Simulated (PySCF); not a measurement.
These 5 structures share the formula C4H11N. The calculation used PBE0-D3(BJ)/def2-SVP geometry optimisation, gas phase in PySCF 2.14.0. One conformer each; no zero-point energy, no entropy. No frequencies were run at this level. Point groups hold within 0.08 Å.

Problem. Order them by energy at this level, lowest first, and give relative energies in kcal/mol.
A. `CC(C)(C)N`
B. `[CH3:1][CH2:2][CH2:3][CH2:4][NH2:5]` with C1–C2–C3–C4 179°, C2–C3–C4–N5 178°, C3–C4–N5–H 64° and -179°
C. `[CH3:1][CH2:2][CH2:3][NH:4][CH3:5]` with C1–C2–C3–N4 -177°, C2–C3–N4–C5 180°
D. `[CH3:1][NH:2][CH:3]([CH3:4])[CH3:5]` with C1–N2–C3–C4 70°
E. `[CH3:1][CH:2]([CH3:3])[CH2:4][NH2:5]` with C1–C2–C4–N5 176°, C2–C4–N5–H 173° and -69° (isobutylamine)

Solution. A (0.0), E (3.3), B (4.9), D (7.8), C (9.4).

Neighbours under 2.5 kcal/mol apart (CC(C)CN and CCCCN; CNC(C)C and CCCNC) can change places with a better method, another conformer or zero-point energy.

| SMILES | E (Eh) | E rel (kcal/mol) | dipole (D) | point group | A, B, C (MHz) |
| --- | --- | --- | --- | --- | --- |
| CC(C)(C)N | -213.39967 | 0.0 | 1.19 | Cs | 4625, 4598, 4503 |
| CC(C)CN | -213.39439 | 3.3 | 1.37 | C1 | 7507, 3470, 2646 |
| CCCCN | -213.39185 | 4.9 | 1.27 | – | 18169, 1971, 1869 |
| CNC(C)C | -213.38722 | 7.8 | 0.87 | C1 | 7550, 3642, 2721 |
| CCCNC | -213.38461 | 9.4 | 0.82 | – | 18966, 2047, 1945 |

Problem. How do the relative energies change in single points at PBE0/pcSseg-1 (no added dispersion term) on the same geometries?

Solution. 
```tsv
SMILES	PBE0-D3(BJ)/def2-SVP (kcal/mol)	PBE0/pcSseg-1 (kcal/mol)	shift
CC(C)(C)N	0.0	0.0	0.0
CC(C)CN	3.3	3.7	+0.4
CCCCN	4.9	5.0	+0.1
CNC(C)C	7.8	8.3	+0.5
CCCNC	9.4	9.9	+0.5
```

Each column counts from its own lowest isomer. The order is unchanged; the largest shift is 0.5 kcal/mol.

Problem. As an exercise, what shares would exp(−E/RT) give at 500 K from these electronic energies alone (no entropy, no degeneracies)?

Solution. RT = 0.994 kcal/mol: CC(C)(C)N 95.8 %, CC(C)CN 3.4 %, CCCCN 0.7 %, CNC(C)C under 0.1 %, CCCNC under 0.1 %.

Wall time of the runs with 16 atoms in the input: PBE0/pcSseg-1 NMR shielding (5 runs), 12 to 23 s each; PBE0-D3(BJ)/def2-SVP geometry optimisation (5 runs), 21 to 62 s each. They ran on one thread of Arm Neoverse V1 (where recorded). This isn't a like-for-like benchmark. Some hosts were shared, so the times are rough.
